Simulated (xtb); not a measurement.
**triplet C4H5ClS at 3 levels**

Aim: a comparison of 3 runs (GFN2-xTB, GFN0-xTB, GFN1-xTB) of triplet C4H5ClS. 

Program for the calculation: xtb 6.7.1.

10 further runs of the same task are left out: 10 set aside as unsound or not needed.

## 1. The molecule

C4H5ClS has 11 atoms, charge 0, and is taken as a triplet. SMILES of the parent species: `ClC1=CCCS1`. The shape is that of a GFN2-xTB optimisation. This is one conformer, not always the lowest. That shape belongs to the parent species and isn't relaxed for this state.

Bond lengths: Cl1–C2 1.709 Å, C2–C3 1.328 Å, C3–C4 1.499 Å, C4–C5 1.530 Å, C2–S6 1.765 Å, C5–S6 1.834 Å, C3–H7 1.075 Å, C4–H8 1.091 Å, C4–H9 1.095 Å, C5–H10 1.087 Å, C5–H11 1.090 Å. Some angles: Cl1–C2–C3 126.4°, Cl1–C2–S6 118.6°, C3–C2–S6 115.1°, C2–C3–C4 115.0°, C3–C4–C5 107.4°, C4–C5–S6 107.7°, C2–S6–C5 90.6°, C2–C3–H7 123.8°, C4–C3–H7 121.1°, C3–C4–H8 111.2°.

## 2. Energy and forces at GFN2-xTB (run 1)

The input, coord:

```
$coord
     -2.386270561132      4.260122986311      3.575342930531  cl
     -1.071852657888      2.130590616471      1.534363126890  c
     -1.481696459797     -0.344969504050      1.499422090846  c
     -0.161760556268     -1.749659624269     -0.575251529597  c
      1.883452233892     -0.003779452249     -1.639053954194  c
      1.030014121489      3.248571489060     -0.801565130283  s
     -2.726288982736     -1.301851224516      2.788782225678  h
      0.675331425158     -3.499867269113      0.123342424154  h
     -1.536952051681     -2.249605567800     -2.038315289805  h
      2.055417311233     -0.113005622253     -3.683132908679  h
      3.720606177731     -0.376546827593     -0.783952882801  h
$end
```

Run with:

```bash
$ xtb coord --json --grad --gfn 2 -c 0 -u 2 > run.log 2> xtb.err
```

The log of the run:

```text
* xtb version 6.7.1
[...]
          :  # basis functions                  41          :
[...]
          :  # electrons                        34          :
[...]
          :  Hamiltonian                  GFN2-xTB          :
[...]
          :  net charge                          0          :
          :  unpaired electrons                  2          :
[...]
   *** convergence criteria satisfied after 18 iterations ***
[...]
         ::                     SUMMARY                     ::
         :::::::::::::::::::::::::::::::::::::::::::::::::::::
         :: total energy             -18.744556474499 Eh    ::
         :: gradient norm              0.144485180432 Eh/a0 ::
         :: HOMO-LUMO gap              0.104971883949 eV    ::
         ::.................................................::
         :: SCC energy               -18.933827229644 Eh    ::
         :: -> isotropic ES            0.004790930241 Eh    ::
         :: -> anisotropic ES         -0.001156474990 Eh    ::
         :: -> anisotropic XC          0.006180860692 Eh    ::
         :: -> dispersion             -0.008859915028 Eh    ::
         :: repulsion energy           0.189270755145 Eh    ::
         :: add. restraining           0.000000000000 Eh    ::
         :: total charge               0.000000000000 e     ::
         :::::::::::::::::::::::::::::::::::::::::::::::::::::
[...]
        18        0.8839           -0.2227984              -6.0627 (HOMO)
        19        0.1161           -0.2189408              -5.9577 (LUMO)
[...]
     #   Z          covCN         q      C6AA      α(0)
     1  17 cl       1.024    -0.143   103.639    15.575
     2   6 c        2.866     0.069    26.441     8.429
     3   6 c        3.043    -0.064    29.541     8.914
     4   6 c        3.871    -0.052    21.463     6.588
     5   6 c        3.803    -0.041    21.315     6.573
     6  16 s        2.211    -0.067   143.831    20.185
     7   1 h        0.926     0.047     2.354     2.399
     8   1 h        0.924     0.062     2.173     2.305
     9   1 h        0.924     0.067     2.118     2.276
    10   1 h        0.925     0.059     2.216     2.328
    11   1 h        0.925     0.063     2.168     2.303
[...]
     #   Z sym  total        # sym  WBO       # sym  WBO       # sym  WBO
 ---------------------------------------------------------------------------
     1  17 cl   1.212 --     2 c    1.025     6 s    0.124
     2   6 c    3.622 --     3 c    1.296     6 s    1.222     1 cl   1.025
     3   6 c    3.623 --     2 c    1.296     4 c    1.052     7 h    0.961
                             6 s    0.204
     4   6 c    3.995 --     3 c    1.052     5 c    1.009     8 h    0.949
                             9 h    0.929
     5   6 c    3.944 --     4 c    1.009    10 h    0.971    11 h    0.955
                             6 s    0.903
     6  16 s    2.561 --     2 c    1.222     5 c    0.903     3 c    0.204
                             1 cl   0.124
     7   1 h    0.996 --     3 c    0.961
     8   1 h    0.993 --     4 c    0.949
     9   1 h    0.990 --     4 c    0.929
[...]
molecular dipole:
                 x           y           z       tot (Debye)
 q only:        0.386      -1.025      -0.611
   full:        0.151      -1.319      -0.342       3.485
molecular quadrupole (traceless):
[...]
          | TOTAL ENERGY              -18.744556474499 Eh   |
          | GRADIENT NORM               0.144485180432 Eh/α |
          | HOMO-LUMO GAP               0.104971883949 eV   |
           -------------------------------------------------
[...]
```

Standard error:

```text
normal termination of xtb
```

Run time: 0.058 s. Hardware: 1 thread of Intel Xeon Platinum 8259CL at 2.50GHz (Skylake/Cascade Lake), shared host.

## 3. Energy and gradient at GFN0-xTB (run 2)

The input, mol.xyz:

```xyz
11

Cl    -1.26276     2.25436     1.89199
C     -0.56720     1.12746     0.81195
C     -0.78408    -0.18255     0.79346
C     -0.08560    -0.92588    -0.30441
C      0.99668    -0.00200    -0.86735
S      0.54506     1.71907    -0.42417
H     -1.44269    -0.68891     1.47576
H      0.35737    -1.85205     0.06527
H     -0.81332    -1.19044    -1.07863
H      1.08768    -0.05980    -1.94903
H      1.96886    -0.19926    -0.41485
```

Run with:

```bash
$ xtb mol.xyz --grad --gfn 0 -c 0 -u 2 > out.txt
```

The log of the run (excerpt; [...] marks lines left out):

```text
* xtb version 6.7.1
[...]
          :  # basis functions                  46          :
[...]
          :  # electrons                        34          :
[...]
 Zeroth order Hamiltonian       ...        0 min,  0.001 sec ( 11.995%)
[...]
         ::                     SUMMARY                     ::
         :::::::::::::::::::::::::::::::::::::::::::::::::::::
         :: total energy             -18.582946026177 Eh    ::
         :: gradient norm              0.202290297832 Eh/a0 ::
         :: HOMO-LUMO gap              0.514496490923 eV    ::
         ::.................................................::
         :: H0 energy                -18.757680070472 Eh    ::
         :: repulsion energy           0.195905992157 Eh    ::
         :: electrostat energy        -0.017311359334 Eh    ::
         :: -> Gsolv                   0.000000000000 Eh    ::
         ::    -> Gsasa                0.000000000000 Eh    ::
         ::    -> Gshift               0.000000000000 Eh    ::
         :: dispersion energy         -0.003860588528 Eh    ::
         :: short-range corr.          0.000000000000 Eh    ::
         :: add. restraining           0.000000000000 Eh    ::
         :: total charge               0.000000000000 e     ::
         :::::::::::::::::::::::::::::::::::::::::::::::::::::
[...]
        18        1.0000           -0.2492904              -6.7835 (HOMO)
        19        0.0000           -0.2303830              -6.2690 (LUMO)
[...]
          | TOTAL ENERGY              -18.582946026177 Eh   |
          | GRADIENT NORM               0.202290297832 Eh/α |
          | HOMO-LUMO GAP               0.514496490923 eV   |
           -------------------------------------------------
[...]
```

Standard error:

```text
normal termination of xtb
```

Run time: 0.042 s. Hardware: 1 thread of Intel Xeon Platinum 8259CL at 2.50GHz (Skylake/Cascade Lake), shared host.

## 4. Energy and gradient at GFN1-xTB (run 3)

The input, coord:

```
$coord angs
    -1.2627600     2.2543600     1.8919900  Cl
    -0.5672000     1.1274600     0.8119500  C
    -0.7840800    -0.1825500     0.7934600  C
    -0.0856000    -0.9258800    -0.3044100  C
     0.9966800    -0.0020000    -0.8673500  C
     0.5450600     1.7190700    -0.4241700  S
    -1.4426900    -0.6889100     1.4757600  H
     0.3573700    -1.8520500     0.0652700  H
    -0.8133200    -1.1904400    -1.0786300  H
     1.0876800    -0.0598000    -1.9490300  H
     1.9688600    -0.1992600    -0.4148500  H
$end
```

Run with:

```bash
$ xtb --json --grad --gfn 1 -u 2 -- coord | tee coord.out
```

The log of the run:

```text
* xtb version 6.7.1
[...]
          :  # basis functions                  46          :
[...]
          :  # electrons                        34          :
[...]
          :  Hamiltonian                  GFN1-xTB          :
[...]
          :  net charge                          0          :
          :  unpaired electrons                  2          :
[...]
   *** convergence criteria satisfied after 12 iterations ***
[...]
         ::                     SUMMARY                     ::
         :::::::::::::::::::::::::::::::::::::::::::::::::::::
         :: total energy             -18.928288187205 Eh    ::
         :: gradient norm              0.231722476417 Eh/a0 ::
         :: HOMO-LUMO gap              0.410815650478 eV    ::
         ::.................................................::
         :: SCC energy               -19.109994908137 Eh    ::
         :: -> electrostatic           0.003799261725 Eh    ::
         :: repulsion energy           0.186769461129 Eh    ::
         :: dispersion energy         -0.005062740198 Eh    ::
         :: halogen bond corr.         0.000000000000 Eh    ::
         :: add. restraining           0.000000000000 Eh    ::
         :: total charge               0.000000000000 e     ::
         :::::::::::::::::::::::::::::::::::::::::::::::::::::
[...]
        18        0.9996           -0.2324035              -6.3240 (HOMO)
        19        0.0004           -0.2173063              -5.9132 (LUMO)
[...]
     #   Z sym  total        # sym  WBO       # sym  WBO       # sym  WBO
 ---------------------------------------------------------------------------
     1  17 Cl   1.286 --     2 C    1.104     6 S    0.108
     2   6 C    3.537 --     6 S    1.251     3 C    1.131     1 Cl   1.104
     3   6 C    3.404 --     2 C    1.131     4 C    1.047     7 H    0.967
                             6 S    0.134
     4   6 C    3.997 --     3 C    1.047     5 C    1.005     8 H    0.957
                             9 H    0.940
     5   6 C    3.981 --     4 C    1.005    10 H    0.979    11 H    0.969
                             6 S    0.964
     6  16 S    2.540 --     2 C    1.251     5 C    0.964     3 C    0.134
                             1 Cl   0.108
     7   1 H    1.001 --     3 C    0.967
     8   1 H    1.011 --     4 C    0.957
     9   1 H    1.012 --     4 C    0.940
[...]
          | TOTAL ENERGY              -18.928288187205 Eh   |
          | GRADIENT NORM               0.231722476417 Eh/α |
          | HOMO-LUMO GAP               0.410815650478 eV   |
           -------------------------------------------------
[...]
```

Standard error:

```text
normal termination of xtb
```

It took 0.054 s on 1 thread of Intel Xeon Platinum 8259CL at 2.50GHz (Skylake/Cascade Lake), shared host.

## 5. Overview of the runs

```
run     level  energy (Eh)  dipole moment (D)  HOMO energy (eV)  LUMO energy (eV)  wall time
  1  GFN2-xTB   -18.744556               3.48             -6.06             -5.96    0.058 s
  2  GFN0-xTB   -18.582946               5.27             -6.78             -6.27    0.042 s
  3  GFN1-xTB   -18.928288               3.04             -6.32             -5.91    0.054 s
```

## 6. Outcome

```
                          quantity          value
               run 3: total energy   -18.92829 Eh
              run 3: dipole moment         3.04 D
run 3: HOMO energy (partly filled)       -6.32 eV
                run 3: LUMO energy       -5.91 eV
          run 3: dispersion energy  -13.29 kJ/mol
   run 3: largest force on an atom     8.845 eV/Å
```

In words: The dipole moment (its size) runs from 3.04 D (GFN1-xTB) to 5.27 D (GFN0-xTB). Force-field and semi-empirical energies have zeros of their own, so their totals don't compare. All runs together took 0.15 s, the longest 0.058 s.
